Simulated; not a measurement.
# How far each method lies from UCCSDT(Q) for BCGe⁺, triplet

Geometry: that of the BCGe, doublet, kept fixed.

```csv
atom,x (Å),y (Å),z (Å)
B,0.0000,0.0000,1.4986
C,0.0000,0.0000,0.1296
Ge,0.0000,0.0000,-1.6282
```

Basis cc-pVDZ. Correlated methods freeze the noble-gas cores and the filled d shells of p-block atoms, which leaves 10 electrons in 39 orbitals. R marks a restricted (for open shells ROHF) determinant, U an unrestricted one. Active spaces: frontier = (10e, 10o) about the gap. No spin–orbit coupling is included, and no scalar relativity.

Full CI isn't at hand for all of this; UCCSDT(Q) serves as the reference, and is uncertain by about the last step of the cluster series. The frozen core follows each run's orbitals, which can shift R against U totals by a few meV for light atoms and by up to 0.1 eV past Ca.

The UHF ⟨S²⟩ is 2.037 and the T1 diagnostic (RCCSD) is 0.0259. The largest doubles amplitude (RCCSD) is 0.060. The T1 diagnostic (UCCSD) is 0.0233.

```json
{"level": "UHF", "E − E(RHF) (eV)": "-0.0998"}
{"level": "UMP2", "E − E(RHF) (eV)": "-5.2075"}
{"level": "UCCSD", "E − E(RHF) (eV)": "-6.0330"}
{"level": "UCCSD(T)", "E − E(RHF) (eV)": "-6.3025"}
```

(1) Estimate how far UCCSDT(Q) in cc-pVDZ lies from UCCSD(T). The table doesn't fix it; the size of (T) and the diagnostics are the guide.

(1) UCCSDT(Q) in cc-pVDZ lies 1.66 kcal/mol below UCCSD(T), which is 27 % of the (T) step (-6.21 kcal/mol). The diagnostics give no warning, yet the rest is a sizeable part of (T). The miss exceeds 1 kcal/mol.

The other levels:

| level | E − E(UCCSDT(Q)) (kcal/mol) | share of correlation (%) | wall time |
| --- | --- | --- | --- |
| UCCSDT | 0.54 | 99.63 | – |

The correlation energy at UCCSDT(Q), counted from RHF, is -6.375 eV. That run took 2.1 min on 1 thread of Intel Xeon, shared host.

Run but not shown, since their state or frozen core can't be matched to the reference's or they repeat it: RHF, RMP2, RCCSD, RCCSD(T), BCCD(T), RCCSDT, RCCSDT(Q), CASSCF (frontier space), NEVPT2 (frontier space), MRCISD (frontier space), MRCISD+Q (frontier space).

Times hold each run's SCF and search for its determinant on a shared host, so for small cases they say little of a method's own cost; they ran on 1 thread of Intel Xeon.
